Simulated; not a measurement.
Reaction (substitution at a C–C bond): `N#CCOCF` + `OCF` → `N#COCF` + `COCF`

Program: an electronic-structure code. Geometries: PBE0-D4/def2-TZVP. ΔE: electronic, gas phase. CCSD(T)/CBS adds triple-zeta CCSD(T) − MP2 to the extrapolated MP2 energy (def2 sets, frozen cores). This one scheme is used for every species. Functionals use def2-TZVPP. B3LYP here is the variant with VWN-RPA as its local correlation; programs differ in this. One conformer a species, not always the lowest.

`N#CCOCF`:

```xyz
10

N     0.425   -2.680   -1.746
C     0.085   -1.756   -1.157
C    -0.388   -0.597   -0.412
O     0.713    0.211   -0.066
C     0.402    1.198    0.835
F    -0.436    2.133    0.272
H    -0.914   -0.949    0.487
H    -1.105   -0.047   -1.031
H     1.337    1.690    1.103
H    -0.119    0.798    1.715
```

`OCF`:

Cartesian coordinates in Å:
```
O -0.607 0.165 -0.880
C 0.197 0.169 0.229
F 1.222 -0.748 0.102
H -1.116 -0.651 -0.901
H -0.340 -0.096 1.147
H 0.644 1.161 0.303
```

`N#COCF`:

```xyz
7

N    -1.442   -0.711   -1.913
C    -0.521   -0.589   -1.232
O     0.539   -0.469   -0.508
C     0.407    0.338    0.653
F    -0.270   -0.341    1.601
H     1.426    0.520    0.988
H    -0.138    1.253    0.410
```

`COCF`:

Z-matrix (Å, degrees):
```
C
O 1 1.414
H 1 1.097 2 110.8
H 1 1.089 2 107.0 3 118.9
H 1 1.093 2 111.3 3 -121.6
C 2 1.362 1 114.0 3 55.1
F 6 1.383 2 111.4 1 70.0
H 6 1.099 2 112.1 1 -48.8
H 6 1.091 2 107.6 1 -172.1
```

Question: Is it downhill or uphill in electronic energy at CCSD(T)/CBS, and by how much? (An estimate is asked.)

Answer: the program gave: Uphill: ΔE = +74.0 kJ/mol.

Question: What do these levels give: r2SCAN-D4, PBE0-D4, B3LYP-D4, ωB97X-V, ωB97M-V, B2PLYP, PBE, MP2/def2-TZVPP, SCS-MP2/def2-TZVPP, CCSD/def2-TZVPP, MP2/def2-QZVPP, HF/CBS(def2)? (Estimate.)

Answer: the program gave: r2SCAN-D4 61.1, PBE0-D4 64.3, B3LYP-D4 63.0, ωB97X-V 65.7, ωB97M-V 69.2, B2PLYP 66.4, PBE 59.8, MP2/def2-TZVPP 73.2, SCS-MP2/def2-TZVPP 71.5, CCSD/def2-TZVPP 72.1, MP2/def2-QZVPP 75.0, HF/CBS(def2) 67.4 kJ/mol.

Largest T1 diagnostic among the species: 0.014.

In def2-TZVPP, CCSD(T) changes the Hartree–Fock value by +3.3 kJ/mol (the triples alone add −1.4 kJ/mol) and MP2 changes it by +5.8 kJ/mol. From PBE to PBE0 (25 % exact exchange), in def2-TZVPP and without D4, ΔE moves by +4.3 kJ/mol.

Wall times of runs on species here (6 to 10 atoms): PBE0-D4/def2-TZVPP single point (4 runs), 0.9 to 2.1 s each on 2 to 4 threads; r2SCAN-D4/def2-TZVPP single point (4 runs), 1.6 to 3.5 s each on 2 to 4 threads; wB97X-V/def2-TZVPP single point (4 runs), 2.6 to 5.5 s each on 2 to 4 threads; MP2/def2-QZVPP single point (3 runs), 4.3 to 17 s each on 2 to 4 threads; CCSD(T)/def2-QZVPP single point, 21 s on one NVIDIA H100 GPU, with 2 threads; PBE0-D4/def2-TZVP vibrational analysis (2 runs), 24 to 52 s each on 2 to 4 threads. They ran on various AMD EPYC and Arm Neoverse processors (where recorded). Some hosts and some GPUs were shared, so the times are rough. The program was a development build.
